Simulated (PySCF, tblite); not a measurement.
# C₄H₉NO: Lewis adducts

What do calculations give for the Lewis adducts of C₄H₉NO (`CCCNC=O`)?

Programs: tblite 0.8.0 and PySCF 2.14.0, with routines of our own; each step states its level. All values are computed. Atoms count from 0.

## 1. The system as given

15 atoms, charge 0, multiplicity 1; geometry from: start built from the parent or by distance geometry.

## 2. Geometry optimisation with GFN2-xTB

What the job is given:

```
{"job": {"kind": "relax", "xc": "GFN2-xTB", "basis": "xTB"}, "charge": 0, "multiplicity": 1}
C     -1.719500     0.800400     0.081800
C     -1.169400    -0.559500     0.369900
C      0.227400    -0.790800    -0.241900
N      1.222700     0.085500     0.314100
C      2.395300     0.323700    -0.316500
O      2.663800    -0.033700    -1.471200
H     -1.107700     1.608900     0.487500
H     -1.814700     0.971100    -0.987700
H     -2.724100     0.896200     0.526600
H     -1.858700    -1.334000     0.021400
H     -1.100200    -0.702600     1.472600
H      0.526500    -1.823800    -0.083500
H      0.155500    -0.614400    -1.310800
H      1.204900     0.257300     1.319600
H      3.089400     0.931800     0.292200
```

Launch:

```console
OMP_NUM_THREADS=1 python redox_run.py task.json out
```

The driver reads the jobs from task.json and runs them one after another.

Output:

```text
step      E/eV     max force
  0    -547.99570    2.344
  1    -548.03916    2.787
  2    -548.07791    0.411
  3    -548.08211    0.173
  4    -548.08550    0.196
  5    -548.08923    0.255
  6    -548.09116    0.175
  7    -548.09261    0.101
  8    -548.09397    0.134
  9    -548.09525    0.180
 10    -548.09624    0.131
 11    -548.09710    0.095
 12    -548.09798    0.144
 13    -548.09886    0.132
 14    -548.09949    0.083
 15    -548.09989    0.044
 16    -548.10027    0.077
 17    -548.10074    0.096
 18    -548.10118    0.081
 19    -548.10154    0.045
 20    -548.10186    0.055
 21    -548.10230    0.102
 22    -548.10295    0.120
 23    -548.10381    0.097
 24    -548.10475    0.079
 25    -548.10575    0.085
 26    -548.10686    0.120
 27    -548.10794    0.131
 28    -548.10885    0.089
 29    -548.10958    0.083
 30    -548.11020    0.080
 31    -548.11075    0.080
 32    -548.11125    0.061
 33    -548.11176    0.061
 34    -548.11241    0.092
 35    -548.11317    0.105
 36    -548.11404    0.106
 37    -548.11509    0.091
 38    -548.11646    0.103
 39    -548.11820    0.158
 40    -548.12013    0.118
 41    -548.12125    0.166
 42    -548.12251    0.079
 43    -548.12321    0.091
 44    -548.12432    0.114
 45    -548.12528    0.090
 46    -548.12612    0.076
 47    -548.12680    0.073
 48    -548.12749    0.079
 49    -548.12804    0.057
 50    -548.12849    0.054
 51    -548.12893    0.073
 52    -548.12947    0.128
 53    -548.13024    0.123
 54    -548.13120    0.097
 55    -548.13178    0.046
 56    -548.13214    0.064
 57    -548.13288    0.083
 58    -548.13347    0.055
 59    -548.13397    0.051
 60    -548.13428    0.073
 61    -548.13456    0.066
 62    -548.13483    0.068
 63    -548.13519    0.052
 64    -548.13553    0.081
 65    -548.13597    0.081
 66    -548.13650    0.086
 67    -548.13702    0.084
 68    -548.13743    0.048
 69    -548.13776    0.049
 70    -548.13808    0.067
 71    -548.13851    0.089
 72    -548.13916    0.091
 73    -548.13971    0.089
 74    -548.14010    0.070
 75    -548.14031    0.040
 76    -548.14045    0.032
 77    -548.14058    0.026
 78    -548.14067    0.025
 79    -548.14070    0.025
 80    -548.14072    0.011
 81    -548.14073    0.014
 82    -548.14075    0.015
 83    -548.14076    0.012
 84    -548.14077    0.008
```

Hardware: 1 thread of Arm Neoverse V2, shared host.

The steps of the relaxation: (not every step is listed)

| step | energy from step 0 (eV) | largest force (eV/Å) |
| --- | --- | --- |
| 0 | 0.0000 | 2.3436 |
| 1 | -0.0435 | 2.7869 |
| 2 | -0.0822 | 0.4114 |
| 3 | -0.0864 | 0.1729 |
| 4 | -0.0898 | 0.1955 |
| 5 | -0.0935 | 0.2550 |
| 6 | -0.0955 | 0.1754 |
| 7 | -0.0969 | 0.1006 |
| 8 | -0.0983 | 0.1344 |
| 15 | -0.1042 | 0.0439 |
| 22 | -0.1072 | 0.1199 |
| 29 | -0.1139 | 0.0829 |
| 36 | -0.1183 | 0.1056 |
| 43 | -0.1275 | 0.0911 |
| 50 | -0.1328 | 0.0539 |
| 57 | -0.1372 | 0.0830 |
| 64 | -0.1398 | 0.0815 |
| 71 | -0.1428 | 0.0890 |
| 78 | -0.1450 | 0.0251 |
| 79 | -0.1450 | 0.0249 |
| 80 | -0.1450 | 0.0114 |
| 81 | -0.1450 | 0.0142 |
| 82 | -0.1450 | 0.0148 |
| 83 | -0.1451 | 0.0119 |
| 84 | -0.1451 | 0.0081 |

Distances of close pairs at the start and the end, largest changes first:

| bond | before (Å) | after (Å) | change (Å) |
| --- | --- | --- | --- |
| C4–O5 | 1.238 | 1.205 | -0.033 |
| C0–C1 | 1.495 | 1.523 | +0.028 |
| C1–H10 | 1.114 | 1.093 | -0.021 |
| C0–H8 | 1.103 | 1.087 | -0.016 |
| C1–C2 | 1.542 | 1.529 | -0.013 |
| N3–H13 | 1.020 | 1.007 | -0.013 |
| C2–H11 | 1.087 | 1.096 | +0.009 |
| C2–N3 | 1.438 | 1.447 | +0.009 |

The end geometry stands in the next job.

## 3. Infrared spectrum with GFN2-xTB

What the job is given:

```
{"job": {"kind": "ir", "xc": "GFN2-xTB", "basis": "xTB"}, "charge": 0, "multiplicity": 1}
C     -1.499397     0.851309    -0.030374
C     -1.153257    -0.569226     0.397380
C      0.213813    -1.005851    -0.131368
N      1.288509    -0.210645     0.420989
C      2.077254     0.573842    -0.333788
O      2.020879     0.680837    -1.532656
H     -0.759724     1.556260     0.342456
H     -1.518419     0.924329    -1.114739
H     -2.474535     1.139624     0.354534
H     -1.905559    -1.262209     0.017199
H     -1.157964    -0.638488     1.488390
H      0.386433    -2.061595     0.107014
H      0.261371    -0.872758    -1.214147
H      1.392461    -0.210405     1.423032
H      2.819308     1.120955     0.280217
```

Output:

```text
mode    cm-1     km/mol
  1      44.9      6.35
  2      94.1      3.31
  3     187.2     12.29
  4     237.5     16.50
  5     273.7     25.38
  6     325.0      6.29
  7     477.5     11.74
  8     516.3     59.78
  9     714.8     12.31
 10     811.7      5.75
 11     892.7      8.35
 12     932.4      5.18
 13     935.5      7.79
 14     986.0      3.27
 15    1100.0      9.45
 16    1112.3      3.73
 17    1130.8     14.31
 18    1202.5     13.78
 19    1221.1     38.69
 20    1257.7      2.43
 21    1327.1      1.43
 22    1341.0      2.58
 23    1384.1      1.91
 24    1418.1      5.26
 25    1427.8    126.67
 26    1450.2      3.71
 27    1487.2      0.56
 28    1498.9      3.84
 29    1503.6      2.28
 30    1774.0    570.46
 31    2754.2    173.26
 32    2923.7     52.09
 33    2964.4     37.34
 34    2992.3     33.06
 35    2995.6     13.43
 36    3037.2     44.49
 37    3041.8     37.95
 38    3049.1     22.84
 39    3458.4      4.92
ZPE 336.642  H(298)-E 358.440  G(298)-E 255.153 kJ/mol  S 346.42 J/(mol K)
```

Which atoms move in the most intense modes:

| cm⁻¹ | km/mol | atoms |
| --- | --- | --- |
| 516 | 59.8 | H13 84 % |
| 1221 | 38.7 | H12 37 %, H11 22 % |
| 1428 | 126.7 | N3 37 %, H13 25 %, C4 15 % |
| 1774 | 570.5 | C4 63 %, O5 33 % |
| 2754 | 173.3 | H14 94 % |
| 2924 | 52.1 | H11 93 % |
| 3037 | 44.5 | H6 70 %, H8 17 % |
| 3042 | 38.0 | H8 73 %, H6 14 % |

## 4. Optimising the geometry at PBE0-D3(BJ)/ma-def2-SVP

Settings changed since step 3:

```diff
@@ -1,2 +1,2 @@
-{"job": {"kind": "ir", "xc": "GFN2-xTB", "basis": "xTB"}, "charge": 0, "multiplicity": 1}
+{"job": {"xc": "PBE0", "basis": "ma-def2-SVP", "d3": "d3bj", "grid": 1, "kind": "geom"}, "charge": 0, "multiplicity": 1}
 C     -1.499397     0.851309    -0.030374
```

Output:

```text
step   0  E = -287.30982987  max force = 0.013465
step   1  E = -287.31131453  max force = 0.002502
step   2  E = -287.31137903  max force = 0.000386
step   3  E = -287.31141544  max force = 0.001154
step   4  E = -287.31138668  max force = 0.001155
step   5  E = -287.31139911  max force = 0.000321
step   6  E = -287.31138918  max force = 0.000519
step   7  E = -287.31139878  max force = 0.000210
step   8  E = -287.31139979  max force = 0.000121
optimisation converged
```

Run time: 55 s. Hardware: 1 thread of Arm Neoverse V2, shared host; peak memory 0.65 GiB.

Along the way:

| step | energy from step 0 (eV) | largest force component (eV/Å) |
| --- | --- | --- |
| 0 | 0.0000 | 0.6924 |
| 1 | -0.0404 | 0.1287 |
| 2 | -0.0422 | 0.0198 |
| 3 | -0.0431 | 0.0593 |
| 4 | -0.0424 | 0.0594 |
| 5 | -0.0427 | 0.0165 |
| 6 | -0.0424 | 0.0267 |
| 7 | -0.0427 | 0.0108 |
| 8 | -0.0427 | 0.0062 |

Distances of close pairs at the start and the end, largest changes first:

| bond | before (Å) | after (Å) | change (Å) |
| --- | --- | --- | --- |
| C0–H7 | 1.087 | 1.101 | +0.014 |
| C0–H6 | 1.088 | 1.101 | +0.013 |
| C0–H8 | 1.087 | 1.100 | +0.013 |
| C1–H9 | 1.091 | 1.104 | +0.012 |
| C1–H10 | 1.093 | 1.105 | +0.012 |
| N3–C4 | 1.344 | 1.355 | +0.010 |
| C2–H12 | 1.092 | 1.100 | +0.008 |
| C4–H14 | 1.108 | 1.116 | +0.008 |

The final coordinates are the input of the step that follows.

| at the end point | value |
| --- | --- |
| point group (found at 0.08 Å tolerance) | C1 |
| rotational constants (GHz, main isotopes) | 5.902, 2.368, 1.982 |
| dipole moment (D) | 3.99 |

## 5. Harmonic vibrations (C4H9NO): PBE0-D3(BJ)/ma-def2-SVP

What the job is given:

```
{"job": {"xc": "PBE0", "basis": "ma-def2-SVP", "d3": "d3bj", "grid": 2, "kind": "hessian"}, "charge": 0, "multiplicity": 1}
C     -1.470118     0.860614    -0.179251
C     -1.168642    -0.532904     0.347183
C      0.217391    -1.046242    -0.029685
N      1.298796    -0.247204     0.505189
C      2.039002     0.608084    -0.240316
O      1.905208     0.800965    -1.429449
H     -0.756444     1.601733     0.212189
H     -1.403087     0.894582    -1.277584
H     -2.480370     1.186122     0.110854
H     -1.908215    -1.253247    -0.042610
H     -1.278412    -0.555092     1.446595
H      0.341907    -2.087061     0.311855
H      0.339248    -1.042178    -1.123281
H      1.501068    -0.296646     1.495914
H      2.814898     1.132744     0.366085
```

Output:

```text
coarse grid: 12072 points
cycle   1  E = -287.1295347979  dE =  6.735e-01  |g| = 7.937e-01  |ddm| = 4.044e+00
cycle   2  E = -286.5389631908  dE =  5.906e-01  |g| = 1.853e+00  |ddm| = 7.925e+00
cycle   3  E = -287.2620058604  dE = -7.230e-01  |g| = 1.621e-01  |ddm| = 7.125e+00
cycle   4  E = -287.2663988310  dE = -4.393e-03  |g| = 9.717e-02  |ddm| = 2.472e-01
cycle   5  E = -287.2685112105  dE = -2.112e-03  |g| = 1.590e-02  |ddm| = 1.108e-01
cycle   6  E = -287.2685606499  dE = -4.944e-05  |g| = 6.152e-03  |ddm| = 2.200e-02
cycle   7  E = -287.2685690046  dE = -8.355e-06  |g| = 1.113e-03  |ddm| = 8.629e-03
final grid: 115384 points
cycle   8  E = -287.3113895144  dE = -1.339e-05  |g| = 1.229e-02  |ddm| = 5.371e-02
cycle   9  E = -287.3113052195  dE =  8.429e-05  |g| = 2.378e-02  |ddm| = 4.071e-02
cycle  10  E = -287.3114208784  dE = -1.157e-04  |g| = 2.527e-03  |ddm| = 3.054e-02
cycle  11  E = -287.3114223769  dE = -1.499e-06  |g| = 1.518e-04  |ddm| = 3.081e-03
cycle  12  E = -287.3114223820  dE = -5.111e-09  |g| = 7.077e-05  |ddm| = 3.770e-04
cycle  13  E = -287.3114223831  dE = -1.083e-09  |g| = 2.235e-05  |ddm| = 1.032e-04
cycle  14  E = -287.3114223832  dE = -1.002e-10  |g| = 7.271e-06  |ddm| = 3.680e-05
cycle  15  E = -287.3114223832  dE = -1.171e-11  |g| = 1.645e-06  |ddm| = 9.750e-06
converged SCF energy = -287.3114223832

mode    cm-1
  1      53.0
  2     111.4
  3     205.4
  4     257.2
  5     288.2
  6     339.1
  7     503.5
  8     556.4
  9     739.4
 10     791.4
 11     872.3
 12     927.8
 13     974.0
 14    1029.6
 15    1089.5
 16    1116.1
 17    1158.3
 18    1230.7
 19    1283.8
 20    1300.2
 21    1361.6
 22    1392.2
 23    1408.3
 24    1420.6
 25    1452.3
 26    1456.3
 27    1470.6
 28    1477.8
 29    1556.7
 30    1835.8
 31    2979.3
 32    3043.9
 33    3058.9
 34    3070.4
 35    3098.0
 36    3144.1
 37    3153.2
 38    3155.3
 39    3666.5
ZPE 347.090  H(298)-E 368.328  G(298)-E 266.258 kJ/mol  S 342.35 J/(mol K)
```

Wall time 7 min (1 thread of Arm Neoverse V2, shared host); peak memory 2.2 GiB.

Zero-point energy 347.09 kJ/mol (xTB gave 336.64).

## 6. Single point (C4H9NO): wB97X-D3(BJ)/ma-def2-TZVP

Geometry: PBE0-D3(BJ)/ma-def2-SVP.

Settings changed since step 5:

```diff
@@ -1,2 +1,2 @@
-{"job": {"xc": "PBE0", "basis": "ma-def2-SVP", "d3": "d3bj", "grid": 2, "kind": "hessian"}, "charge": 0, "multiplicity": 1}
+{"job": {"kind": "sp", "xc": "wB97X", "basis": "ma-def2-TZVP", "d3": "d3bj", "grid": 2}, "charge": 0, "multiplicity": 1}
 C     -1.470118     0.860614    -0.179251
```

Output:

```text
coarse grid: 12072 points
cycle   1  E = -287.9234900692  dE =  9.491e-01  |g| = 8.579e-01  |ddm| = 2.636e+00
cycle   2  E = -287.7765825054  dE =  1.469e-01  |g| = 1.300e+00  |ddm| = 1.863e+00
cycle   3  E = -288.0766502876  dE = -3.001e-01  |g| = 6.753e-02  |ddm| = 1.147e+00
cycle   4  E = -288.0774352184  dE = -7.849e-04  |g| = 4.644e-02  |ddm| = 8.963e-02
cycle   5  E = -288.0778644805  dE = -4.293e-04  |g| = 7.374e-03  |ddm| = 4.360e-02
cycle   6  E = -288.0778884139  dE = -2.393e-05  |g| = 3.205e-03  |ddm| = 1.718e-02
cycle   7  E = -288.0778928738  dE = -4.460e-06  |g| = 1.188e-03  |ddm| = 7.529e-03
final grid: 115384 points
cycle   8  E = -288.0635074990  dE = -5.342e-05  |g| = 5.231e-03  |ddm| = 5.494e-02
cycle   9  E = -288.0635060698  dE =  1.429e-06  |g| = 6.346e-03  |ddm| = 8.283e-03
cycle  10  E = -288.0635127961  dE = -6.726e-06  |g| = 6.306e-04  |ddm| = 4.282e-03
cycle  11  E = -288.0635128936  dE = -9.754e-08  |g| = 3.133e-04  |ddm| = 9.535e-04
cycle  12  E = -288.0635129227  dE = -2.907e-08  |g| = 6.016e-05  |ddm| = 4.880e-04
cycle  13  E = -288.0635129254  dE = -2.703e-09  |g| = 2.867e-05  |ddm| = 2.362e-04
converged SCF energy = -288.0635129254
```

Wall time 14 s (1 thread of Arm Neoverse V2, shared host); peak memory 1.1 GiB.

## 7. Relaxing the molecule with GFN2-xTB

This step treats C4H10NO−, `CCCNC[O-]`.

What the job is given:

```
{"job": {"kind": "relax", "xc": "GFN2-xTB", "basis": "xTB"}, "charge": -1, "multiplicity": 1}
C     -1.453900     0.854500    -0.184500
C     -1.179400    -0.524200     0.324200
C      0.234800    -1.053900    -0.026500
N      1.296300    -0.232600     0.484600
C      2.035800     0.604200    -0.229000
O      1.894200     0.799200    -1.438200
H     -0.756000     1.607600     0.201200
H     -1.391600     0.903600    -1.272600
H     -2.471400     1.179300     0.109600
H     -1.917600    -1.255900    -0.037300
H     -1.285300    -0.559100     1.439700
H      0.333500    -2.093800     0.311700
H      0.328100    -1.039800    -1.106700
H      1.508500    -0.298600     1.487000
H      2.807400     1.149700     0.366600
H      2.646300    -0.251800    -0.529400
```

Output:

```text
step      E/eV     max force
  0    -562.09177   11.207
  1    -564.47910    4.612
  2    -565.22927    2.687
  3    -565.74928    1.593
  4    -565.83971    1.055
  5    -565.94223    0.753
  6    -565.96125    0.462
  7    -565.97666    0.367
  8    -565.98916    0.500
  9    -566.00721    0.406
 10    -566.01720    0.293
 11    -566.02536    0.235
 12    -566.03139    0.219
 13    -566.03691    0.233
 14    -566.04296    0.241
 15    -566.04862    0.198
 16    -566.05247    0.130
 17    -566.05460    0.095
 18    -566.05604    0.100
 19    -566.05748    0.110
 20    -566.05905    0.111
 21    -566.06078    0.110
 22    -566.06252    0.117
 23    -566.06411    0.107
 24    -566.06552    0.102
 25    -566.06692    0.119
 26    -566.06838    0.100
 27    -566.06978    0.108
 28    -566.07087    0.083
 29    -566.07170    0.097
 30    -566.07246    0.100
 31    -566.07333    0.076
 32    -566.07440    0.092
 33    -566.07576    0.095
 34    -566.07738    0.116
 35    -566.07920    0.103
 36    -566.08136    0.122
 37    -566.08414    0.129
 38    -566.08751    0.166
 39    -566.09094    0.167
 40    -566.09374    0.126
 41    -566.09585    0.110
 42    -566.09777    0.127
 43    -566.09946    0.186
 44    -566.10055    0.149
 45    -566.10183    0.068
 46    -566.10266    0.059
 47    -566.10343    0.093
 48    -566.10433    0.098
 49    -566.10492    0.050
 50    -566.10528    0.042
 51    -566.10554    0.050
 52    -566.10579    0.056
 53    -566.10601    0.046
 54    -566.10621    0.033
 55    -566.10644    0.044
 56    -566.10684    0.064
 57    -566.10748    0.088
 58    -566.10835    0.085
 59    -566.10922    0.085
 60    -566.10999    0.072
 61    -566.11070    0.066
 62    -566.11142    0.076
 63    -566.11203    0.049
 64    -566.11244    0.046
 65    -566.11274    0.047
 66    -566.11303    0.057
 67    -566.11341    0.058
 68    -566.11391    0.052
 69    -566.11432    0.057
 70    -566.11469    0.056
 71    -566.11517    0.067
 72    -566.11568    0.070
 73    -566.11612    0.058
 74    -566.11647    0.058
 75    -566.11682    0.055
 76    -566.11718    0.061
 77    -566.11751    0.042
 78    -566.11765    0.028
 79    -566.11771    0.016
 80    -566.11774    0.012
 81    -566.11779    0.015
 82    -566.11784    0.022
 83    -566.11791    0.022
 84    -566.11797    0.020
 85    -566.11805    0.017
 86    -566.11810    0.015
 87    -566.11814    0.013
 88    -566.11817    0.014
 89    -566.11820    0.014
 90    -566.11825    0.021
 91    -566.11833    0.031
 92    -566.11842    0.030
 93    -566.11851    0.023
 94    -566.11862    0.024
 95    -566.11875    0.035
 96    -566.11891    0.051
 97    -566.11906    0.048
 98    -566.11916    0.028
 99    -566.11920    0.012
100    -566.11921    0.010
101    -566.11922    0.008
```

Hardware: 1 thread of Arm Neoverse V2, shared host.

Relaxation path: (not every step is listed)

| step | energy from step 0 (eV) | largest force (eV/Å) |
| --- | --- | --- |
| 0 | 0.0000 | 11.2066 |
| 1 | -2.3873 | 4.6118 |
| 2 | -3.1375 | 2.6869 |
| 3 | -3.6575 | 1.5934 |
| 4 | -3.7479 | 1.0551 |
| 5 | -3.8505 | 0.7534 |
| 6 | -3.8695 | 0.4623 |
| 7 | -3.8849 | 0.3671 |
| 8 | -3.8974 | 0.5004 |
| 16 | -3.9607 | 0.1298 |
| 24 | -3.9737 | 0.1018 |
| 32 | -3.9826 | 0.0921 |
| 40 | -4.0020 | 0.1264 |
| 48 | -4.0126 | 0.0981 |
| 56 | -4.0151 | 0.0639 |
| 64 | -4.0207 | 0.0459 |
| 72 | -4.0239 | 0.0702 |
| 80 | -4.0260 | 0.0123 |
| 88 | -4.0264 | 0.0136 |
| 96 | -4.0271 | 0.0515 |
| 97 | -4.0273 | 0.0483 |
| 98 | -4.0274 | 0.0279 |
| 99 | -4.0274 | 0.0119 |
| 100 | -4.0274 | 0.0103 |
| 101 | -4.0275 | 0.0085 |

Close pairs (by a distance rule), those that changed most:

| bond | before (Å) | after (Å) | change (Å) |
| --- | --- | --- | --- |
| N3–C4 | 1.325 | 1.529 | +0.204 |
| C4–H15 | 1.093 | 1.177 | +0.083 |
| C4–O5 | 1.233 | 1.274 | +0.041 |
| C4–H14 | 1.117 | 1.150 | +0.033 |
| C0–C1 | 1.495 | 1.522 | +0.027 |
| C1–H10 | 1.121 | 1.096 | -0.025 |
| C1–C2 | 1.550 | 1.531 | -0.019 |
| C0–H8 | 1.108 | 1.092 | -0.016 |

The final coordinates are the input of the step that follows.

## 8. Vibrational analysis with GFN2-xTB

What the job is given:

```
{"job": {"kind": "ir", "xc": "GFN2-xTB", "basis": "xTB"}, "charge": -1, "multiplicity": 1}
C     -1.718948     0.824248    -0.070024
C     -1.223177    -0.558081     0.329231
C      0.222326    -0.770192    -0.129995
N      1.119016     0.189548     0.459287
C      2.417993     0.268167    -0.343324
O      2.269175     0.427285    -1.598418
H     -0.989712     1.556496     0.264478
H     -1.793917     0.896078    -1.152331
H     -2.693397     1.044724     0.369692
H     -1.862210    -1.334201    -0.106447
H     -1.270597    -0.659616     1.419201
H      0.511610    -1.825593     0.072240
H      0.312805    -0.597362    -1.208852
H      1.347602    -0.073425     1.418277
H      2.975102     1.104402     0.215149
H      3.006054    -0.704059    -0.037693
```

Output:

```text
mode    cm-1     km/mol
  1      52.4     15.21
  2      95.4      6.76
  3     164.2      0.30
  4     168.1      5.24
  5     234.2      7.73
  6     303.5      0.47
  7     421.6      6.13
  8     578.4      1.92
  9     751.6    159.43
 10     824.7     48.93
 11     857.7     34.54
 12     916.0      0.15
 13     944.2      4.45
 14    1015.3     39.94
 15    1057.9    114.45
 16    1110.5     65.57
 17    1119.1      2.95
 18    1149.6    127.57
 19    1208.6     16.20
 20    1258.6      5.65
 21    1274.4     21.67
 22    1304.4    241.48
 23    1329.7     83.68
 24    1341.4     21.82
 25    1369.3     63.64
 26    1392.2     56.81
 27    1400.6    155.28
 28    1473.7      3.31
 29    1488.6      0.90
 30    1496.8      4.68
 31    1506.0    162.17
 32    1509.6     65.56
 33    1915.1    695.14
 34    2288.2    543.58
 35    2687.1    242.07
 36    2909.2     77.42
 37    2924.0     79.14
 38    2934.7     62.48
 39    2975.0    119.71
 40    3035.7     46.70
 41    3054.6     13.14
 42    3267.9    100.75
ZPE 353.555  H(298)-E 375.993  G(298)-E 270.931 kJ/mol  S 352.38 J/(mol K)
```

Hardware: 1 thread of Arm Neoverse V2, shared host.

The strongest bands and the atoms that carry them (share of the mass-weighted mode):

| cm⁻¹ | km/mol | atoms |
| --- | --- | --- |
| 752 | 159.4 | C4 36 %, N3 19 % |
| 1150 | 127.6 | N3 27 %, C2 26 % |
| 1304 | 241.5 | C4 31 %, O5 24 %, H12 12 % |
| 1401 | 155.3 | H15 20 %, H14 17 %, H13 12 %, C4 11 % |
| 1506 | 162.2 | H15 38 %, H14 33 % |
| 1915 | 695.1 | H15 78 %, H14 16 % |
| 2288 | 543.6 | H14 82 %, H15 15 % |
| 2687 | 242.1 | H11 93 % |

## 9. Relaxing the molecule at PBE0-D3(BJ)/ma-def2-SVP

This step treats C₄H₁₀NO−, `CCCNC[O-]`.

Settings changed since step 8:

```diff
@@ -1,2 +1,2 @@
-{"job": {"kind": "ir", "xc": "GFN2-xTB", "basis": "xTB"}, "charge": -1, "multiplicity": 1}
+{"job": {"xc": "PBE0", "basis": "ma-def2-SVP", "d3": "d3bj", "grid": 1, "kind": "geom"}, "charge": -1, "multiplicity": 1}
 C     -1.718948     0.824248    -0.070024
```

Output:

```text
step   0  E = -287.87841952  max force = 0.029758
step   1  E = -287.88035145  max force = 0.008273
step   2  E = -287.88031660  max force = 0.002999
step   3  E = -287.88053890  max force = 0.001903
step   4  E = -287.88055617  max force = 0.001212
step   5  E = -287.88055984  max force = 0.000140
optimisation converged
```

Run time: 43 s. Hardware: 1 thread of Arm Neoverse V2, shared host; peak memory 0.67 GiB.

Along the way:

| step | energy from step 0 (eV) | largest force component (eV/Å) |
| --- | --- | --- |
| 0 | 0.0000 | 1.5302 |
| 1 | -0.0526 | 0.4254 |
| 2 | -0.0516 | 0.1542 |
| 3 | -0.0577 | 0.0979 |
| 4 | -0.0581 | 0.0623 |
| 5 | -0.0582 | 0.0072 |

Distances of close pairs at the start and the end, largest changes first:

| bond | before (Å) | after (Å) | change (Å) |
| --- | --- | --- | --- |
| C4–O5 | 1.274 | 1.302 | +0.028 |
| C4–H15 | 1.177 | 1.157 | -0.019 |
| C0–H7 | 1.087 | 1.102 | +0.015 |
| C0–H6 | 1.086 | 1.100 | +0.014 |
| C0–H8 | 1.092 | 1.104 | +0.012 |
| C1–H10 | 1.096 | 1.108 | +0.012 |
| N3–C4 | 1.529 | 1.517 | -0.012 |
| C1–H9 | 1.096 | 1.107 | +0.011 |

The next job starts from the end point, and lists it.

| at the end point | value |
| --- | --- |
| point group (found at 0.08 Å tolerance) | C1 |
| rotational constants (GHz, main isotopes) | 7.344, 1.771, 1.665 |

(Part 1 of 2 ends here.)
